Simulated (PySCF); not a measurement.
Compound: C3H4Cl (doublet state).
Cartesian coordinates in Å at the GFN2-xTB level; atoms count from 1:
```xyz
8
C3H4Cl angstrom
C      1.4654   -0.3563   -0.0984
C      0.3216    0.0285    0.3469
C     -1.0313    0.3305    0.3325
Cl    -1.8145   -0.0029   -1.4322
H      1.6199   -0.6859   -1.1233
H      2.3516   -0.3787    0.5197
H     -1.6436   -0.3095    0.9612
H     -1.2599    1.3837    0.4690
```

The hyperfine couplings belong to this conformer and change with its torsions.

As a line formula: `C=[C]CCl` [radical].

Computed, not measured: PySCF 2.14.0, UKS B3LYP, pcH-1 on C Cl H, non-relativistic, mean-field spin-orbit, GIAO. Isolated species at its GFN2-xTB geometry (one conformer only). Couplings are sensitive to structure, and on GFN2-xTB geometries they can be far from those on DFT ones. The SCF solution wasn't tested for stability.

Principal values of hyperfine tensors in MHz (contact, dipolar and spin–orbit terms together), for some of the nuclei:

```tsv
atom	isotope	A1	A2	A3	alike by the symmetry of this geometry
H6	1H	123.01	124.26	137.18	none
C2	13C	51.75	69.36	254.42	none
C3	13C	58.95	67.68	74.66	none
Cl4	35Cl	-0.55	0.33	131.72	none
C1	13C	-48.98	-31.61	-23.70	none
H7	1H	14.71	19.85	30.88	H8
```

Task: Split each tensor into its isotropic and traceless parts, and turn a_iso into mT with g = 2.0056.

Result: a_iso = (A1 + A2 + A3)/3, Ti = Ai − a_iso; 1 mT corresponds to 28.071 MHz. The tensors hold a spin–orbit part: the run splits a_iso into a_FC + a_SO, and T includes its anisotropic share.

```csv
atom,a_iso (MHz),a_FC,a_SO,a_iso (mT),T1,T2,T3
H6,128.15,128.16,-0.01,4.565,-5.14,-3.89,9.03
C2,125.18,125.24,-0.06,4.459,-73.43,-55.81,129.25
C3,67.10,67.21,-0.11,2.390,-8.15,0.59,7.56
Cl4,43.83,41.54,2.29,1.562,-44.38,-43.50,87.89
C1,-34.77,-34.77,0.00,-1.239,-14.22,3.15,11.06
H7,21.81,21.85,-0.04,0.777,-7.10,-1.96,9.07
```

Task: What spin density at the nucleus of C3 lies behind its contact coupling (g_N = 1.40482)?

Result: a_FC = 800.24 MHz bohr³ × g_N × ρ(0)/(2S). With a_FC = 67.21 MHz and 2S = 1, ρ(0) = 0.05978 bohr⁻³.

Task: H5 (1H, g_N = 5.58569) isn't in the table. Its spin density at the nucleus is 0.03698 bohr⁻³. What is its contact coupling?

Result: By the same relation, a_FC = 165.3 MHz. Its full tensor has the principal values 161.01, 163.43, 171.38 MHz.

Task: Name the largest traceless tensor T of the table and describe it.

Result: C2: -73.4, -55.8, 129.2 MHz (the dipolar term alone has -73.1, -56.1, 129.2), rhombic: the two smaller values differ by 14 % of the largest.

Task: In a single crystal, with the field along each principal axis of the tensor of C2 in turn, what first-order splitting does this nucleus give (isotropic g, quadrupole terms neglected)?

Result: 2 lines (I = 1/2), spaced by |A_i|/(g × 13.996): 1.84, 2.47, 9.06 mT along the axes of A1, A2 and A3.

The run took 14 s of wall time (with the writing of density and orbital grids) on one thread of an Arm Neoverse V2, shared host, and the process peaked at 0.50 GiB of memory.
